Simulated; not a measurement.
# Molecular dynamics of CH4AlF

input.yaml

```yaml
crystal:
  periodic: [false, false, false]
  atoms:
    - { symbol: Al, position_ang: [0.007037, 0.006637, -0.044726] }
    - { symbol: F, position_ang: [0.014346, 0.014319, 1.621982] }
    - { symbol: C, position_ang: [1.69934, 0.015942, -0.968722] }
    - { symbol: H, position_ang: [2.03223, -1.030334, -1.15483] }
    - { symbol: H, position_ang: [1.631006, 0.514035, -1.959578] }
    - { symbol: H, position_ang: [2.496454, 0.51039, -0.374009] }
    - { symbol: H, position_ang: [-1.444712, -0.03109, -0.705919] }
basis:
  gaussian: { orbitals: def2-SVP }
hamiltonian:
  xc: lda
md:
  timestep: 0.25
  n_steps: 500
  ensemble: nve
  temperature: 500.0
  initial_velocities: maxwell_boltzmann
  seed: 965603
```

Launched with:

```bash
$ dft run input.yaml --threads 1 --pin off --max-ram 2048MiB --backend cpu --events-out ev --progress --plain --runs-dir out
```

It starts from a relaxed structure.

Output, in part (step lines, the closing report, with atoms numbered from 0):

```
md step     0: t =     0.00 fs  T =   500.0 K  F+E_penalty+E_count = -10355.92345382 eV  E_kin = 0.323150 eV  conserved = -10355.60030382 eV  (23 SCF iters)
md step     1: t =     0.25 fs  T =   496.8 K  F+E_penalty+E_count = -10355.92140036 eV  E_kin = 0.321106 eV  conserved = -10355.60029396 eV  (27 SCF iters)
md step     2: t =     0.50 fs  T =   487.6 K  F+E_penalty+E_count = -10355.91541533 eV  E_kin = 0.315149 eV  conserved = -10355.60026622 eV  (28 SCF iters)
md step     3: t =     0.75 fs  T =   473.0 K  F+E_penalty+E_count = -10355.90593275 eV  E_kin = 0.305711 eV  conserved = -10355.60022218 eV  (28 SCF iters)
md step     4: t =     1.00 fs  T =   454.1 K  F+E_penalty+E_count = -10355.89364219 eV  E_kin = 0.293477 eV  conserved = -10355.60016515 eV  (28 SCF iters)
md step     5: t =     1.25 fs  T =   432.2 K  F+E_penalty+E_count = -10355.87943556 eV  E_kin = 0.279335 eV  conserved = -10355.60010015 eV  (28 SCF iters)
md step     6: t =     1.50 fs  T =   408.9 K  F+E_penalty+E_count = -10355.86432836 eV  E_kin = 0.264295 eV  conserved = -10355.60003345 eV  (27 SCF iters)
md step     7: t =     1.75 fs  T =   385.9 K  F+E_penalty+E_count = -10355.84936210 eV  E_kin = 0.249390 eV  conserved = -10355.59997186 eV  (27 SCF iters)
[... lines left out ...]
md step   497: t =   124.25 fs  T =   330.0 K  F+E_penalty+E_count = -10355.81343342 eV  E_kin = 0.213304 eV  conserved = -10355.60012921 eV  (27 SCF iters)
md step   498: t =   124.50 fs  T =   347.4 K  F+E_penalty+E_count = -10355.82470449 eV  E_kin = 0.224543 eV  conserved = -10355.60016117 eV  (28 SCF iters)
md step   499: t =   124.75 fs  T =   361.9 K  F+E_penalty+E_count = -10355.83408553 eV  E_kin = 0.233898 eV  conserved = -10355.60018767 eV  (27 SCF iters)
md step   500: t =   125.00 fs  T =   372.8 K  F+E_penalty+E_count = -10355.84116161 eV  E_kin = 0.240954 eV  conserved = -10355.60020718 eV  (26 SCF iters)
Total energy: -10355.84119654 eV, -380.5701445316 hartree
Atom 0 at     0.025732    -0.109506    -0.048434 Å, force    -0.312128     0.775244     1.009075 eV/Å
Atom 1 at     0.003141     0.143023     1.631255 Å, force    -0.005554    -0.279129    -0.830173 eV/Å
Atom 2 at     1.679655     0.072076    -0.973220 Å, force     0.473649     0.208527     0.551377 eV/Å
Atom 3 at     1.523538    -0.256587    -2.000359 Å, force     0.086961    -0.322290    -0.702621 eV/Å
Atom 4 at     2.129798     1.099594    -1.019025 Å, force    -0.237414    -0.327963     0.200733 eV/Å
Atom 5 at     2.404141    -0.604600    -0.458406 Å, force     0.100754     0.130269    -0.257878 eV/Å
Atom 6 at    -1.397169    -0.261200    -0.738480 Å, force    -0.106269    -0.184658     0.029486 eV/Å
Dipole moment:     0.194801    -0.108135    -0.347254 e Å
```

The steps, from the saved trajectory:

| time (fs) | T (K) | potential energy less start (eV) | conserved less start (meV/atom) |
| --- | --- | --- | --- |
| 0 | 500 | 0.000 | 0.00 |
| 4 | 309 | 0.123 | 0.03 |
| 8 | 127 | 0.242 | 0.07 |
| 12 | 216 | 0.184 | 0.04 |
| 16 | 228 | 0.176 | 0.02 |
| 20 | 235 | 0.171 | 0.04 |
| 24 | 360 | 0.091 | 0.05 |
| 28 | 335 | 0.107 | 0.03 |
| 32 | 256 | 0.158 | 0.02 |
| 36 | 254 | 0.159 | 0.04 |
| 40 | 157 | 0.222 | 0.06 |
| 44 | 208 | 0.189 | 0.03 |
| 48 | 367 | 0.086 | 0.01 |
| 52 | 289 | 0.137 | 0.06 |
| 56 | 264 | 0.153 | 0.05 |
| 60 | 329 | 0.110 | 0.01 |
| 64 | 230 | 0.175 | 0.03 |
| 68 | 92 | 0.264 | 0.06 |
| 72 | 269 | 0.149 | 0.04 |
| 76 | 429 | 0.046 | 0.01 |
| 80 | 291 | 0.135 | 0.04 |
| 84 | 221 | 0.181 | 0.05 |
| 88 | 249 | 0.163 | 0.03 |
| 92 | 179 | 0.208 | 0.03 |
| 96 | 188 | 0.202 | 0.05 |
| 100 | 373 | 0.082 | 0.04 |
| 104 | 344 | 0.101 | 0.02 |
| 108 | 263 | 0.154 | 0.03 |
| 112 | 257 | 0.157 | 0.05 |
| 116 | 200 | 0.194 | 0.04 |
| 120 | 196 | 0.197 | 0.02 |
| 124 | 311 | 0.123 | 0.03 |

All steps were run. The conserved energy stayed within 0.068 meV per atom of its start (net change 0.014 meV per atom), so the integration is sound. Over the second half the temperature averaged 0.51 of the 500 K drawn at the start: a run that starts near a minimum puts about half its kinetic energy into the potential. A run of 0.12 ps of so small a system gives no equilibrium averages.

The same pairs are bonded in the first frame and the last. Pairs count as bonded within 1.25 times the sum of covalent radii (0.12 Å more for H–H).

Last frame:

```xyz
7
Properties=species:S:1:pos:R:3
Al 0.026 -0.110 -0.048
F 0.003 0.143 1.631
C 1.680 0.072 -0.973
H 1.524 -0.257 -2.000
H 2.130 1.100 -1.019
H 2.404 -0.605 -0.458
H -1.397 -0.261 -0.739
```

Run time: 6.4 min on 1 thread of Intel(R) Xeon(R) Platinum 8488C (Sapphire Rapids) (shared host), peak memory 0.13 GiB.
